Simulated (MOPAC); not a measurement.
**PM6-ORG run of C2HF2 (SMILES [CH]=C(F)F)**

Aim: the adiabatic ionisation energy of C2HF2 at PM6-ORG, from 2 runs. 

The results are computed with MOPAC 23.2.5.

16 further runs of the same task are left out: 16 set aside as unsound or not needed.

### 1 The molecule

The species is C2HF2 (5 atoms), meant as a doublet with charge 0. SMILES: `[CH]=C(F)F`. All atoms were displaced at random from a relaxed shape. The run starts from this shape.

Bond lengths: C1–C2 1.308 Å, C2–F3 1.313 Å, C2–F4 1.324 Å, C1–H5 1.070 Å. Angles: C1–C2–F3 124.6°, C1–C2–F4 124.9°, F3–C2–F4 110.5°, C2–C1–H5 139.6°.

### 2 A structure relaxation at PM6-ORG

Input file calc.mop:

```
PM6-ORG DOUBLET BONDS CYCLES=300 GNORM=0.01 DISP GRADIENTS AUX(PRECISION=6) T=10M THREADS=1
PM6-ORG optimise

C     -0.034171     0.923416     0.004797
C      0.159090    -0.363415     0.138559
F      1.054293    -0.905173     0.931575
F     -0.502889    -1.301066    -0.520894
H     -0.639774     1.602785    -0.557823
```

Started as:

```
$ mopac calc.mop
```

calc.out:

```text
MOPAC v23.2.5
PM6-ORG CALCULATION RESULTS

 *  PM6-ORG    - The PM6-ORG Hamiltonian to be used
 *  DOUBLET    - SPIN STATE DEFINED AS A DOUBLET
 *  THREADS=1  - MULTI-THREADING NOT USED
 *  CYCLES=    - DO A MAXIMUM OF 300 STEPS
 *  GNORM      - EXIT WHEN GRADIENT NORM DROPS BELOW 0.010
 *  AUX        - OUTPUT AUXILIARY INFORMATION
 *  GRADIENTS  - ALL GRADIENTS TO BE PRINTED
 *  DISP       - PRINT DISPERSION AND HYDROGEN BOND ENERGIES
 *  BONDS      - FINAL BOND-ORDER MATRIX TO BE PRINTED
PM6-ORG DOUBLET BONDS CYCLES=300 GNORM=0.01 DISP GRADIENTS AUX(PRECISION=6) T=10M THREADS=1
 PM6-ORG optimise

   ATOM   CHEMICAL          X               Y               Z
  NUMBER   SYMBOL      (ANGSTROMS)     (ANGSTROMS)     (ANGSTROMS)

     1       C         -0.03417100  *   0.92341600  *   0.00479700  *
     2       C          0.15909000  *  -0.36341500  *   0.13855900  *
     3       F          1.05429300  *  -0.90517300  *   0.93157500  *
     4       F         -0.50288900  *  -1.30106600  *  -0.52089400  *
     5       H         -0.63977400  *   1.60278500  *  -0.55782300  *

          CARTESIAN COORDINATES

    NO.       ATOM           X           Y           Z

     1         C         -0.0342      0.9234      0.0048
     2         C          0.1591     -0.3634      0.1386
     3         F          1.0543     -0.9052      0.9316
     4         F         -0.5029     -1.3011     -0.5209
     5         H         -0.6398      1.6028     -0.5578

           Empirical Formula: C2 H F2  =     5 atoms

      MOLECULAR POINT GROUP   :   Cs

 DOUBLET STATE CALCULATION

          UHF CALCULATION, NO. OF ALPHA ELECTRONS =   12
                           NO. OF BETA  ELECTRONS =   11

          Geometry optimization using EF

          DIAGONAL MATRIX USED AS START HESSIAN

 CYCLE:     1 TIME:   0.008 TIME LEFT: 10.00M  GRAD.:   204.810 HEAT: -30.98254
 CYCLE:     2 TIME:   0.008 TIME LEFT: 10.00M  GRAD.:    58.677 HEAT: -31.90413
 CYCLE:     3 TIME:   0.008 TIME LEFT: 10.00M  GRAD.:    40.838 HEAT: -32.42142
 CYCLE:     4 TIME:   0.000 TIME LEFT: 10.00M  GRAD.:    20.372 HEAT: -33.04994
 CYCLE:     5 TIME:   0.000 TIME LEFT: 10.00M  GRAD.:    50.450 HEAT: -33.13020
 CYCLE:     6 TIME:   0.008 TIME LEFT: 10.00M  GRAD.:    25.057 HEAT: -33.44569
 CYCLE:     7 TIME:   0.000 TIME LEFT: 10.00M  GRAD.:     7.992 HEAT: -33.64939
 CYCLE:     8 TIME:   0.000 TIME LEFT: 10.00M  GRAD.:     7.754 HEAT: -33.77750
 CYCLE:     9 TIME:   0.008 TIME LEFT: 10.00M  GRAD.:    12.441 HEAT: -33.93707
 CYCLE:    10 TIME:   0.000 TIME LEFT: 10.00M  GRAD.:     6.917 HEAT: -34.04056
 CYCLE:    11 TIME:   0.000 TIME LEFT: 10.00M  GRAD.:    11.509 HEAT: -34.11765
 CYCLE:    12 TIME:   0.008 TIME LEFT: 10.00M  GRAD.:     8.613 HEAT: -34.21129
 CYCLE:    13 TIME:   0.000 TIME LEFT: 10.00M  GRAD.:     5.100 HEAT: -34.25674
 CYCLE:    14 TIME:   0.000 TIME LEFT: 10.00M  GRAD.:     4.033 HEAT: -34.28671
 CYCLE:    15 TIME:   0.008 TIME LEFT: 10.00M  GRAD.:     2.128 HEAT: -34.30298
 CYCLE:    16 TIME:   0.000 TIME LEFT: 10.00M  GRAD.:     1.507 HEAT: -34.31116
 CYCLE:    17 TIME:   0.000 TIME LEFT: 10.00M  GRAD.:     0.893 HEAT: -34.31527
 CYCLE:    18 TIME:   0.008 TIME LEFT: 10.00M  GRAD.:     0.735 HEAT: -34.31734
 CYCLE:    19 TIME:   0.000 TIME LEFT: 10.00M  GRAD.:     0.553 HEAT: -34.31896
 CYCLE:    20 TIME:   0.008 TIME LEFT: 10.00M  GRAD.:     0.397 HEAT: -34.31941
 CYCLE:    21 TIME:   0.000 TIME LEFT: 10.00M  GRAD.:     0.142 HEAT: -34.31955
 CYCLE:    22 TIME:   0.000 TIME LEFT: 10.00M  GRAD.:     0.182 HEAT: -34.31979
 CYCLE:    23 TIME:   0.008 TIME LEFT: 10.00M  GRAD.:     0.053 HEAT: -34.31973
 CYCLE:    24 TIME:   0.000 TIME LEFT: 10.00M  GRAD.:     0.018 HEAT: -34.31977
 CYCLE:    25 TIME:   0.000 TIME LEFT: 10.00M  GRAD.:     0.017 HEAT: -34.31979
 CYCLE:    26 TIME:   0.008 TIME LEFT: 10.00M  GRAD.:     0.016 HEAT: -34.31978
 CYCLE:    27 TIME:   0.000 TIME LEFT: 10.00M  GRAD.:     0.027 HEAT: -34.31979
 CYCLE:    28 TIME:   0.000 TIME LEFT: 10.00M  GRAD.:     0.014 HEAT: -34.31979
 CYCLE:    29 TIME:   0.008 TIME LEFT: 10.00M  GRAD.:     0.014 HEAT: -34.31979
 CYCLE:    30 TIME:   0.000 TIME LEFT: 10.00M  GRAD.:     0.014 HEAT: -34.31980
 CYCLE:    31 TIME:   0.000 TIME LEFT: 10.00M  GRAD.:     0.013 HEAT: -34.31980
 CYCLE:    32 TIME:   0.000 TIME LEFT: 10.00M  GRAD.:     0.017 HEAT: -34.31981
 CYCLE:    33 TIME:   0.008 TIME LEFT: 10.00M  GRAD.:     0.017 HEAT: -34.31980
 CYCLE:    34 TIME:   0.000 TIME LEFT: 10.00M  GRAD.:     0.013 HEAT: -34.31981
 CYCLE:    35 TIME:   0.000 TIME LEFT: 10.00M  GRAD.:     0.013 HEAT: -34.31981
 CYCLE:    36 TIME:   0.008 TIME LEFT: 10.00M  GRAD.:     0.013 HEAT: -34.31981
 CYCLE:    37 TIME:   0.000 TIME LEFT: 10.00M  GRAD.:     0.065 HEAT: -34.31984
 CYCLE:    38 TIME:   0.000 TIME LEFT: 10.00M  GRAD.:     0.015 HEAT: -34.31982
 CYCLE:    39 TIME:   0.008 TIME LEFT: 10.00M  GRAD.:     0.024 HEAT: -34.31983
 CYCLE:    40 TIME:   0.000 TIME LEFT: 10.00M  GRAD.:     0.013 HEAT: -34.31982
 CYCLE:    41 TIME:   0.000 TIME LEFT: 10.00M  GRAD.:     0.014 HEAT: -34.31983
 CYCLE:    42 TIME:   0.000 TIME LEFT: 10.00M  GRAD.:     0.013 HEAT: -34.31983
 CYCLE:    43 TIME:   0.008 TIME LEFT: 10.00M  GRAD.:     0.014 HEAT: -34.31983
 CYCLE:    44 TIME:   0.000 TIME LEFT: 10.00M  GRAD.:     0.013 HEAT: -34.31983
 CYCLE:    45 TIME:   0.000 TIME LEFT: 10.00M  GRAD.:     0.014 HEAT: -34.31983
 CYCLE:    46 TIME:   0.008 TIME LEFT: 10.00M  GRAD.:     0.013 HEAT: -34.31983
 CYCLE:    47 TIME:   0.000 TIME LEFT: 10.00M  GRAD.:     0.019 HEAT: -34.31983
 CYCLE:    48 TIME:   0.000 TIME LEFT: 10.00M  GRAD.:     0.013 HEAT: -34.31983

 HEAT OF FORMATION IS ESSENTIALLY STATIONARY

 -------------------------------------------------------------------------------
 PM6-ORG DOUBLET BONDS CYCLES=300 GNORM=0.01 DISP GRADIENTS AUX(PRECISION=6) T=10M THREADS=1
 PM6-ORG optimise

     GEOMETRY OPTIMISED USING EIGENVECTOR FOLLOWING (EF).
     SCF FIELD WAS ACHIEVED

                              PM6-ORG CALCULATION

          FINAL HEAT OF FORMATION =        -34.31983 KCAL/MOL =    -143.59416 KJ/MOL

          TOTAL ENERGY            =     -27328.36129 KCAL/MOL = ELECTRONIC ENERGY + CORE-CORE REPULSION
          ENERGY OF ATOMS         =      27296.95217 KCAL/MOL
                              SUM =        -31.40912 KCAL/MOL
          DISPERSION ENERGY       =         -2.96402 KCAL/MOL
                              SUM =        -34.37313 KCAL/MOL = FINAL HEAT OF FORMATION

     *    WARNING - An energy term is incorrect or missing!

     *    FINAL HEAT OF FORMATION     =    -34.31983 KCAL/MOL
     *    SUM OF CONTRIBUTIONS TO HoF =    -34.37313 KCAL/MOL
     *                     DIFFERENCE =      0.05331 KCAL/MOL

          TOTAL ENERGY            =      -1185.06991 EV
          ELECTRONIC ENERGY       =      -2458.40543 EV
          CORE-CORE REPULSION     =       1273.33553 EV
          COSMO AREA              =         85.85 SQUARE ANGSTROMS
          COSMO VOLUME            =         67.75 CUBIC ANGSTROMS

          GRADIENT NORM           =          0.01330          =       0.00595 PER ATOM
          IONIZATION POTENTIAL    =         10.676522 EV
          ALPHA SOMO LUMO (EV)    =        -11.354  0.804
          BETA  SOMO LUMO (EV)    =        -10.677 -0.682
          NO. OF ALPHA ELECTRONS  =         12
          NO. OF BETA  ELECTRONS  =         11
          MOLECULAR WEIGHT        =         63.0267         POINT GROUP:  Cs

          MOLECULAR DIMENSIONS (Angstroms)

            Atom       Atom       Distance
            H     5    F     3     3.37308
            F     4    F     3     1.97086
            C     1    F     4     0.00005

          SCF CALCULATIONS        =         52

          WALL-CLOCK TIME         =      0.148 SECONDS
          COMPUTATION TIME        =      0.090 SECONDS

       FINAL  POINT  AND  DERIVATIVES

   PARAMETER     ATOM    TYPE            VALUE        GRADIENT
      1          1  C    CARTESIAN X    -0.098257     -0.002852  KCAL/ANGSTROM
      2          1  C    CARTESIAN Y     0.921316      0.000051  KCAL/ANGSTROM
      3          1  C    CARTESIAN Z    -0.058759     -0.001821  KCAL/ANGSTROM
      4          2  C    CARTESIAN X     0.141550     -0.000817  KCAL/ANGSTROM
      5          2  C    CARTESIAN Y    -0.368673     -0.000517  KCAL/ANGSTROM
      6          2  C    CARTESIAN Z     0.112621      0.000376  KCAL/ANGSTROM
      7          3  F    CARTESIAN X     1.039194      0.003209  KCAL/ANGSTROM
      8          3  F    CARTESIAN Y    -0.890965      0.007684  KCAL/ANGSTROM
      9          3  F    CARTESIAN Z     0.926001      0.000804  KCAL/ANGSTROM
     10          4  F    CARTESIAN X    -0.469449      0.004684  KCAL/ANGSTROM
     11          4  F    CARTESIAN Y    -1.370146     -0.005403  KCAL/ANGSTROM
     12          4  F    CARTESIAN Z    -0.495176      0.003622  KCAL/ANGSTROM
     13          5  H    CARTESIAN X    -0.437625     -0.004224  KCAL/ANGSTROM
     14          5  H    CARTESIAN Y     1.866420     -0.001815  KCAL/ANGSTROM
     15          5  H    CARTESIAN Z    -0.336339     -0.002981  KCAL/ANGSTROM

   ATOM   CHEMICAL          X               Y               Z
  NUMBER   SYMBOL      (ANGSTROMS)     (ANGSTROMS)     (ANGSTROMS)

     1       C         -0.09825687  *   0.92131603  *  -0.05875884  *
     2       C          0.14155032  *  -0.36867332  *   0.11262113  *
     3       F          1.03919417  *  -0.89096485  *   0.92600065  *
     4       F         -0.46944919  *  -1.37014645  *  -0.49517613  *
     5       H         -0.43762528  *   1.86641993  *  -0.33633863  *

                             CARTESIAN COORDINATES

   1    C       -0.098256868     0.921316032    -0.058758842
   2    C        0.141550323    -0.368673317     0.112621125
   3    F        1.039194170    -0.890964847     0.926000650
   4    F       -0.469449190    -1.370146447    -0.495176130
   5    H       -0.437625280     1.866419930    -0.336338627

           Empirical Formula: C2 H F2  =     5 atoms

      MOLECULAR POINT GROUP   :   Cs

          ALPHA EIGENVALUES
 -41.92664 -41.86407 -24.56475 -21.05247 -18.77585 -18.41300 -17.20123 -15.39430
 -15.00993 -14.95784 -11.52326 -11.35371   0.80403   1.08493   2.31187   3.70484
   5.89189

           BETA EIGENVALUES
 -41.66598 -41.55811 -24.31397 -20.83504 -18.54266 -18.05926 -17.50884 -15.55803
 -14.96082 -14.79464 -10.67652  -0.68245   1.02431   1.23361   2.96198   3.97700
   6.33505

              NET ATOMIC CHARGES AND DIPOLE CONTRIBUTIONS

  ATOM NO.   TYPE          CHARGE      No. of ELECS.   s-Pop       p-Pop
    1          C          -0.128806        4.1288     1.11173     3.01707
    2          C           0.379459        3.6205     1.01663     2.60391
    3          F          -0.184860        7.1849     1.97701     5.20785
    4          F          -0.189400        7.1894     1.97724     5.21216
    5          H           0.123606        0.8764     0.87639
 DIPOLE           X         Y         Z       TOTAL
 POINT-CHG.    -0.437     1.904    -0.330     1.981
 HYBRID         0.044    -0.488     0.022     0.490
 SUM           -0.392     1.416    -0.308     1.501

          ATOMIC ORBITAL ELECTRON POPULATIONS

     Atom    s        px        py        pz
    1  C   1.11173   1.00822   0.99444   1.01441
    2  C   1.01663   0.86582   0.85298   0.88511
    3  F   1.97701   1.64936   1.85337   1.70512
    4  F   1.97724   1.82142   1.56891   1.82184
    5  H   0.87639

                    (SZ)    =    0.500000
                    (S**2)  =    0.959713

          ATOMIC ORBITAL SPIN POPULATIONS

    Atom   Total    s     px     py     pz
         Atomic
    1  C  1.4815  0.071  0.639  0.146  0.626
    2  C -0.5130 -0.039 -0.199 -0.050 -0.226
    3  F  0.0352  0.000  0.012  0.018  0.005
    4  F  0.0536  0.000 -0.003  0.060 -0.004
    5  H -0.0573 -0.057

          BONDING CONTRIBUTION OF EACH ALPHA M.O.

  0.0839  0.0873  0.9078  0.8243  0.7061  0.7653  0.3015  0.0657  0.2374  0.1564
  0.5606  0.1956 -0.9278 -1.0680 -0.9550 -0.9807 -0.9604

          BONDING CONTRIBUTION OF EACH BETA  M.O.

  0.0870  0.0879  0.9097  0.8364  0.7937  0.8192  0.1790  0.0187  0.1691  0.3079
  0.6799 -0.4041 -1.0458 -0.8776 -0.5935 -0.9937 -0.9737

            (VALENCIES)   BOND ORDERS

     1  C     (3.970)     2  C 1.796     5  H 0.973     3  F 0.041     4  F 0.040

     2  C     (3.885)     1  C 1.796     3  F 0.949     4  F 0.937

     3  F     (1.084)     2  C 0.949     4  F 0.049     1  C 0.041

     4  F     (1.080)     2  C 0.937     3  F 0.049     1  C 0.040

     5  H     (0.985)     1  C 0.973

 *                    *
 * JOB ENDED NORMALLY *
 *                    *

 TOTAL JOB TIME:             0.15 SECONDS

 == MOPAC DONE ==
```

Run time: 0.18 s. Hardware: 1 thread of Arm Neoverse N1, shared host.

The path in brief:

| step | energy from the first frame kept (eV) | largest force (eV/Å) |
| --- | --- | --- |
| 0 | 0.0000 | 6.6328 |
| 2 | -0.0624 | 1.3727 |
| 4 | -0.0931 | 1.4452 |
| 6 | -0.1156 | 0.2096 |
| 8 | -0.1281 | 0.3707 |
| 10 | -0.1360 | 0.3739 |
| 12 | -0.1420 | 0.1625 |
| 14 | -0.1440 | 0.0705 |
| 16 | -0.1445 | 0.0223 |
| 18 | -0.1447 | 0.0137 |
| 20 | -0.1447 | 0.0037 |
| 22 | -0.1447 | 0.0012 |
| 24 | -0.1447 | 0.0005 |
| 26 | -0.1447 | 0.0007 |
| 28 | -0.1447 | 0.0004 |
| 30 | -0.1447 | 0.0004 |
| 32 | -0.1447 | 0.0005 |
| 34 | -0.1447 | 0.0003 |
| 36 | -0.1447 | 0.0021 |
| 38 | -0.1447 | 0.0009 |
| 40 | -0.1447 | 0.0003 |
| 42 | -0.1447 | 0.0004 |
| 44 | -0.1447 | 0.0004 |
| 46 | -0.1447 | 0.0006 |
| 47 | -0.1447 | 0.0004 |

After the run. Bond lengths: C1–C2 1.323 Å, C2–F3 1.319 Å, C2–F4 1.321 Å, C1–H5 1.042 Å. Angles: C1–C2–F3 126.1°, C1–C2–F4 126.6°, F3–C2–F4 107.4°, C2–C1–H5 167.9°.

(Continued in part 2 of 2.)
